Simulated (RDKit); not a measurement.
# MMFF94 run of C3H6FP (SMILES FC1CPC1)

We compute a geometry optimisation of C3H6FP. Input form: a Python script.

The results are computed with RDKit 2026.09.1.

**1. The system as given**

C3H6FP has 11 atoms, charge 0, and is taken as a singlet. As SMILES, `FC1CPC1`. Geometry: relaxed at GFN2-xTB. The run starts from this shape.

Bond lengths: F1–C2 1.377 Å, C2–C3 1.531 Å, C3–P4 1.885 Å, C2–C5 1.531 Å, P4–C5 1.885 Å, C2–H6 1.097 Å, C3–H7 1.090 Å, C3–H8 1.088 Å, P4–H9 1.402 Å, C5–H10 1.088 Å, C5–H11 1.090 Å. Some angles: F1–C2–C3 110.6°, F1–C2–C5 110.6°, C3–C2–C5 97.3°, C2–C3–P4 91.9°, C3–P4–C5 75.2°, C2–C5–P4 91.9°, F1–C2–H6 105.8°, C3–C2–H6 116.2°, C5–C2–H6 116.2°, C2–C3–H7 111.9°.

**2. A geometry optimisation at MMFF94**

File mol.sdf:

```

     RDKit          3D

 11 11  0  0  0  0  0  0  0  0999 V2000
    0.1671    1.7847    0.3371 F   0  0  0  0  0  0  0  0  0  0  0  0
    0.5815    0.5706   -0.1623 C   0  0  0  0  0  0  0  0  0  0  0  0
    0.5343   -0.5043    0.9274 C   0  0  0  0  0  0  0  0  0  0  0  0
   -1.1146   -1.1630    0.2952 P   0  0  0  0  0  0  0  0  0  0  0  0
   -0.4901   -0.0304   -1.0763 C   0  0  0  0  0  0  0  0  0  0  0  0
    1.5610    0.7538   -0.6202 H   0  0  0  0  0  0  0  0  0  0  0  0
    1.3324   -1.2368    0.8109 H   0  0  0  0  0  0  0  0  0  0  0  0
    0.5431   -0.1176    1.9443 H   0  0  0  0  0  0  0  0  0  0  0  0
   -1.8598   -0.1497    0.9145 H   0  0  0  0  0  0  0  0  0  0  0  0
   -1.2029    0.6897   -1.4732 H   0  0  0  0  0  0  0  0  0  0  0  0
   -0.0520   -0.5970   -1.8975 H   0  0  0  0  0  0  0  0  0  0  0  0
  2  1  1  0
  3  2  1  0
  4  3  1  0
  5  4  1  0
  5  2  1  0
  6  2  1  0
  7  3  1  0
  8  3  1  0
  9  4  1  0
 10  5  1  0
 11  5  1  0
M  END
$$$$
```

File run.py:

```python
# MMFF94 minimise with RDKit
import json
import numpy as np
from rdkit import Chem
from rdkit.Chem import AllChem

mol = Chem.MolFromMolFile("mol.sdf", removeHs=False)
symbols = [a.GetSymbol() for a in mol.GetAtoms()]
start = mol.GetConformer().GetPositions().copy()

props = AllChem.MMFFGetMoleculeProperties(mol, mmffVariant="MMFF94")
ff = AllChem.MMFFGetMoleculeForceField(mol, props)
e0 = ff.CalcEnergy()
print(f"start   E = {e0:.5f} kcal/mol")
path, flag, n = [], 1, 0
while flag and n < 2000:
    flag = ff.Minimize(maxIts=20, forceTol=0.0001)
    n += 20
    path.append((n, ff.CalcEnergy(), mol.GetConformer().GetPositions().tolist()))
    print(f"{n:5d}   E = {path[-1][1]:.5f} kcal/mol")
print("converged" if flag == 0 else "iteration limit reached")
final = mol.GetConformer().GetPositions()
for a, p in zip(symbols, final):
    print(f"{a:<2} {p[0]:11.5f} {p[1]:11.5f} {p[2]:11.5f}")
print(f"energy gained {e0 - path[-1][1]:.4f} kcal/mol")
json.dump(dict(symbols=symbols, start=start.tolist(), start_energy=e0, energy=path[-1][1], final=final.tolist(), path=path, success=flag == 0), open("results.json", "w"))
```

Command:

```bash
$ python run.py
```

Log:

```text
start   E = 22.53364 kcal/mol
   20   E = 16.90813 kcal/mol
   40   E = 16.83905 kcal/mol
   60   E = 16.83884 kcal/mol
   80   E = 16.83884 kcal/mol
converged
F      0.04639     1.82747     0.40810
C      0.52349     0.66483    -0.11042
C      0.56812    -0.53295     0.88473
P     -1.11982    -1.01662     0.33201
C     -0.44149    -0.06611    -1.09101
H      1.50430     0.84988    -0.56789
H      1.29447    -1.31277     0.64240
H      0.61234    -0.27478     1.94371
H     -1.84042     0.03634     0.94904
H     -1.18927     0.55829    -1.58193
H      0.04189    -0.73358    -1.80883
energy gained 5.6948 kcal/mol
```

Wall time 0.22 s (1 thread of Arm Neoverse V2, shared host).

The path in brief:

```tsv
step	energy from the first frame kept (eV)
20	0.0000
40	-0.0030
60	-0.0030
80	-0.0030
```

After the run. Bond lengths: F1–C2 1.359 Å, C2–C3 1.558 Å, C3–P4 1.841 Å, C2–C5 1.558 Å, P4–C5 1.841 Å, C2–H6 1.098 Å, C3–H7 1.093 Å, C3–H8 1.091 Å, P4–H9 1.417 Å, C5–H10 1.091 Å, C5–H11 1.093 Å. Some angles: F1–C2–C3 115.1°, F1–C2–C5 115.1°, C3–C2–C5 93.4°, C2–C3–P4 89.1°, C3–P4–C5 76.0°, C2–C5–P4 89.1°, F1–C2–H6 109.2°, C3–C2–H6 111.7°, C5–C2–H6 111.7°, C2–C3–H7 115.2°.

**3. Results**

At MMFF94:

| quantity | value |
| --- | --- |
| steric energy (arbitrary zero) | 0.02683 Eh |

**Reading.** At the final geometry: Bond lengths: F1–C2 1.359 Å, C2–C3 1.558 Å, C3–P4 1.841 Å, C2–C5 1.558 Å, P4–C5 1.841 Å, C2–H6 1.098 Å, C3–H7 1.093 Å, C3–H8 1.091 Å, P4–H9 1.417 Å, C5–H10 1.091 Å, C5–H11 1.093 Å. Some angles: F1–C2–C3 115.1°, F1–C2–C5 115.1°, C3–C2–C5 93.4°, C2–C3–P4 89.1°, C3–P4–C5 76.0°, C2–C5–P4 89.1°, F1–C2–H6 109.2°, C3–C2–H6 111.7°, C5–C2–H6 111.7°, C2–C3–H7 115.2°. 
